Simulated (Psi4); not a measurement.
**C4H8 (1-butene) at MP3/6-31G(d) (spherical functions)**

Aim: the vertical singlet–triplet gap of C4H8 (1-butene) at MP3/6-31G* (spherical functions), from 2 runs. 

Program for the calculation: Psi4 1.11.

## 1. The system as given

C4H8 has 12 atoms, charge 0, and is taken as a singlet. SMILES: `C=CCC`. The shape is that of a PBE0-D4/def2-TZVP optimisation. This is one conformer, not always the lowest.

Bond lengths: C1–C2 1.325 Å, C2–C3 1.492 Å, C3–C4 1.525 Å, C1–H5 1.086 Å, C1–H6 1.084 Å, C2–H7 1.090 Å, C3–H8 1.094 Å, C3–H9 1.097 Å, C4–H10 1.093 Å, C4–H11 1.092 Å, C4–H12 1.092 Å. Some angles: C1–C2–C3 125.3°, C2–C3–C4 112.5°, C1–C2–H7 118.9°, C3–C2–H7 115.8°, C2–C1–H5 121.3°, C2–C1–H6 121.7°, C2–C3–H8 109.5°, C2–C3–H9 109.0°, C4–C3–H8 110.2°, C4–C3–H9 108.9°.

## 2. The energy at MP3/6-31G(d) (spherical functions)

File run_ase.py:

```python
import numpy as np
from ase.calculators.psi4 import Psi4
from ase import Atoms

mol = Atoms(['C', 'C', 'C', 'C', 'H', 'H', 'H', 'H', 'H', 'H', 'H', 'H'], positions=[
    [-0.102800, 1.905000, 0.560800],
    [0.327700, 0.889700, -0.174300],
    [-0.446000, -0.352500, -0.465500],
    [0.258200, -1.608200, 0.036200],
    [-1.092900, 1.899200, 1.007100],
    [0.512900, 2.778300, 0.742300],
    [1.330000, 0.935100, -0.599700],
    [-1.442300, -0.274800, -0.019600],
    [-0.593000, -0.436900, -1.549400],
    [1.253200, -1.704600, -0.406500],
    [0.380200, -1.579000, 1.121300],
    [-0.308300, -2.506700, -0.218800],
])
calc = Psi4(atoms=mol, method='mp3', basis='6-31G*', memory='1600MB', num_threads=1, charge=0, multiplicity=1, label='c4h8')
calc.psi4.set_options({'puream': True, 'e_convergence': 1e-09, 'd_convergence': 1e-08, 'scf_type': 'pk', 'num_frozen_docc': 4, 'mp_type': 'conv'})
mol.calc = calc

print(f'energy: {mol.get_potential_energy():.6f} eV')
```

Started as:

```bash
$ python run_ase.py
```

c4h8.dat, shortened:

```text
[...]
  Running in c1 symmetry.
[...]
  Nuclear repulsion =  117.580101092831953
[...]
  Multiplicity = 1
[...]
  Nalpha       = 16
  Nbeta        = 16
[...]
    Number of basis functions: 72
[...]
   @RHF iter   1:  -156.00861681713982   -7.83187e-01   5.14085e-03 DIIS/ADIIS
[...]
   @RHF iter  11:  -156.10479761766166   -8.89600e-12   7.53623e-09 DIIS
[...]
    Orbital Energies [Eh]
    ---------------------
    Doubly Occupied:
       1A    -11.225262     2A    -11.220551     3A    -11.213090
       4A    -11.211337     5A     -1.079399     6A     -0.986965
       7A     -0.853409     8A     -0.751181     9A     -0.640002
      10A     -0.604255    11A     -0.583263    12A     -0.531970
      13A     -0.516676    14A     -0.483555    15A     -0.472296
      16A     -0.354835
[...]
  @RHF Final Energy:  -156.10479761766166
   => Energetics <=
    Nuclear Repulsion Energy =            117.5801010928319528
    One-Electron Energy =                -441.9137065780744251
    Two-Electron Energy =                 168.2288078675807981
    Total Energy =                       -156.1047976176616601
[...]
 Multipole Moments:
 ------------------------------------------------------------------------------------
     Multipole            Electronic (a.u.)      Nuclear  (a.u.)        Total (a.u.)
 ------------------------------------------------------------------------------------
 L = 1.  Multiply by 2.5417464519 to convert [e a0] to [Debye]
 Dipole X            :          0.0309887           -0.0276111            0.0033776
 Dipole Y            :          1.9477714           -2.0526920           -0.1049207
 Dipole Z            :         -0.1818326            0.1302698           -0.0515629
 Magnitude           :                                                    0.1169551
[...]
	SCS-MP2 Total Energy (a.u.)        :  -156.61412517162341
	SOS-MP2 Total Energy (a.u.)        :  -156.61348026749641
[...]
	SOS-PI-MP2 Total Energy (a.u.)     :  -156.65260970209908
[...]
	MP2 Total Energy (a.u.)            :  -156.61541497987736
[...]
	SCS-MP3 Total Energy (a.u.)        :  -156.62424283420464
[...]
	MP3 Total Energy (a.u.)            :  -156.65588563020222
[...]
```

The script printed:

```text
energy: -4262.823777 eV
```

Run time: 3.9 s. Hardware: 1 thread of Intel Xeon 6975P-C (Granite Rapids), shared host; peak memory 0.4 GiB.

## 3. The triplet at the same level

File c4h8.json:

```json
{
 "schema_name": "qcschema_input",
 "schema_version": 1,
 "molecule": {
  "schema_name": "qcschema_molecule",
  "schema_version": 2,
  "symbols": ["C", "C", "C", "C", "H", "H", "H", "H", "H", "H", "H", "H"],
  "geometry": [-0.19426385, 3.59992827, 1.05975841, 0.61926325, 1.68128933, -0.32937926, -0.84281785, -0.66612846, -0.87966751, 0.48792729, -3.03905755, 0.06840809, -2.06528168, 3.58896786, 1.90314318, 0.96924053, 5.25022609, 1.4027437, 2.51333575, 1.7670829, -1.13326876, -2.72555199, -0.51929674, -0.03703863, -1.12060759, -0.82562134, -2.92794166, 2.36820478, -3.22122715, -0.76817367, 0.71847387, -2.98387755, 2.1189499, -0.58260256, -4.73697648, -0.41347208],
  "molecular_charge": 0,
  "molecular_multiplicity": 3,
  "fix_symmetry": "c1",
  "fix_com": true,
  "fix_orientation": true
 },
 "driver": "energy",
 "model": {
  "method": "mp3",
  "basis": "6-31G*"
 },
 "keywords": {
  "reference": "uhf",
  "puream": true,
  "e_convergence": 1e-09,
  "d_convergence": 1e-08,
  "scf_type": "pk",
  "num_frozen_docc": 4,
  "maxiter": 100,
  "mp_type": "conv"
 }
}
```

Started as:

```bash
$ psi4 --qcschema c4h8.json -n 1 --memory 1600MB
```

stdout, shortened:

```text
[...]
  Running in c1 symmetry.
[...]
  Nuclear repulsion =  117.580101145609092
[...]
  Multiplicity = 3
[...]
  Nalpha       = 17
  Nbeta        = 15
[...]
    Number of basis functions: 72
[...]
   @UHF iter   1:  -155.82665813838986   -6.01229e-01   5.41896e-03 ADIIS/DIIS
[...]
   @UHF iter  15:  -155.97463412342640   -3.24007e-12   7.61636e-09 DIIS
[...]
   @S^2 Observed:                2.021277938E+00
[...]
  @UHF Final Energy:  -155.97463412342640
   => Energetics <=
    Nuclear Repulsion Energy =            117.5801011456090919
    One-Electron Energy =                -441.7807277153384575
    Two-Electron Energy =                 168.2259924463029677
    Total Energy =                       -155.9746341234263980
  UHF NO Occupations:
  HONO-2 :   15  A 1.9955417
  HONO-1 :   16  A 1.0000000
[...]
 Multipole Moments:
 ------------------------------------------------------------------------------------
     Multipole            Electronic (a.u.)      Nuclear  (a.u.)        Total (a.u.)
 ------------------------------------------------------------------------------------
 L = 1.  Multiply by 2.5417464519 to convert [e a0] to [Debye]
 Dipole X            :         -0.4923461            0.4958642            0.0035180
 Dipole Y            :         -7.7895424            7.7754671           -0.0140752
 Dipole Z            :          0.3219550           -0.3403396           -0.0183846
 Magnitude           :                                                    0.0234197
[...]
	SCS-MP2 Total Energy (a.u.)        :  -156.43849593927891
	SOS-MP2 Total Energy (a.u.)        :  -156.43771978291133
[...]
	SOS-PI-MP2 Total Energy (a.u.)     :  -156.47334175671787
[...]
	MP2 Total Energy (a.u.)            :  -156.44004825201409
[...]
	SCS-MP3 Total Energy (a.u.)        :  -156.45022606140361
[...]
	MP3 Total Energy (a.u.)            :  -156.48696874051296
[...]
```

The result, in JSON:

```text
{
 "driver": "energy",
 "model": {
  "method": "mp3",
  "basis": "6-31G*"
 },
 "success": true,
 "return_result": -156.48696874051296,
 "properties": {
  "calcinfo_nbasis": 72,
  "calcinfo_nmo": 72,
  "calcinfo_nalpha": 17,
  "calcinfo_nbeta": 15,
  "calcinfo_natom": 12,
  "nuclear_repulsion_energy": 117.58010114560909,
  "return_energy": -156.48696874051296,
  "scf_one_electron_energy": -441.78072771533846,
  "scf_two_electron_energy": 168.22599244630297,
  "scf_dipole_moment": [0.003518048387544992, -0.01407522451713028, -0.018384635120746118],
  "scf_total_energy": -155.9746341234264,
  "scf_iterations": 15,
  "mp2_same_spin_correlation_energy": -0.10919439052235179,
  "mp2_opposite_spin_correlation_energy": -0.35621973806533513,
  "mp2_singles_energy": 0.0,
  "mp2_doubles_energy": -0.46541412858768694,
  "mp2_correlation_energy": -0.46541412858769604,
  "mp2_total_energy": -156.4400482520141
 }
}
```

Wall time 6.3 s (1 thread of Intel Xeon 6975P-C (Granite Rapids), shared host); peak memory 0.39 GiB.

## 4. Summary of results

Level: MP3/6-31G* (spherical functions), 4 core orbitals frozen.

| quantity | value |
| --- | --- |
| singlet: total energy | -156.65589 Eh |
| singlet: HOMO energy (Hartree–Fock orbitals) | -9.66 eV |
| singlet: LUMO energy (Hartree–Fock orbitals) | 5.07 eV |
| singlet: HOMO–LUMO gap (Hartree–Fock orbitals) | 14.73 eV |
| singlet: correlation energy (4 core orbitals frozen) | -551.1 mEh |
| triplet: total energy | -156.48697 Eh |
| triplet: HOMO energy (Hartree–Fock orbitals) (highest over α and β) | -6.04 eV |
| triplet: LUMO energy (Hartree–Fock orbitals) (lowest over α and β) | 1.84 eV |
| triplet: correlation energy (4 core orbitals frozen) | -512.3 mEh |
| triplet: ⟨S²⟩ of the reference determinant | 2.021 |
| vertical energy of the triplet above the singlet | 4.596 eV |

**Reading.** At this shape the triplet lies 4.60 eV (106 kcal/mol) above the singlet.
